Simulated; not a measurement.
A made-up structure of C3H2N, doublet:

```json
{"atom": "C1", "x (Å)": "0.3502", "y (Å)": "2.2965", "z (Å)": "0.2601"}
{"atom": "C2", "x (Å)": "0.2723", "y (Å)": "-1.3269", "z (Å)": "0.3488"}
{"atom": "N3", "x (Å)": "0.1933", "y (Å)": "-0.1799", "z (Å)": "-0.1078"}
{"atom": "C4", "x (Å)": "-0.1872", "y (Å)": "1.0058", "z (Å)": "-0.2832"}
{"atom": "H5", "x (Å)": "0.2906", "y (Å)": "1.6168", "z (Å)": "-1.0438"}
{"atom": "H6", "x (Å)": "-0.9915", "y (Å)": "1.4256", "z (Å)": "0.3198"}
```

It is relaxed with PBE-D4/def2-SVP and then PBE0-D4/def2-TZVP. Atoms count as bonded within 1.22 times the sum of their covalent radii (H–H: 0.88 Å). The end point is not checked to be a true minimum.

Question: Does its bonding change? (A judgement: the text doesn't fix the answer.)

Answer: The calculation gives: Yes. Formed: C1–H5; broken: C4–H5.

Where it ends: The first stage lowers the energy by 4.65 eV in 26 steps. It ends as C₃H₂N ([C][N][CH][CH]):
```xyz
6
angstrom
C 0.5708 1.7974 -0.5445
C 0.3216 -1.4833 0.5544
N 0.0850 -0.3759 0.2645
C -0.2621 0.9129 -0.0548
H 0.5207 2.8272 -0.8571
H -1.3083 1.1595 0.1315
```

Labels in which every atom is bracketed show which atoms are joined, not bond orders.

For scale, one of the runs: PBE0-D4/def2-TZVP relaxation, 136 basis functions, launched by `dft run in.yaml --threads 2 --pin off --events-out ev --progress --plain --max-ram 4352MiB`. The run took about 21 s on 2 CPU threads of an Arm Neoverse V2 (shared host).
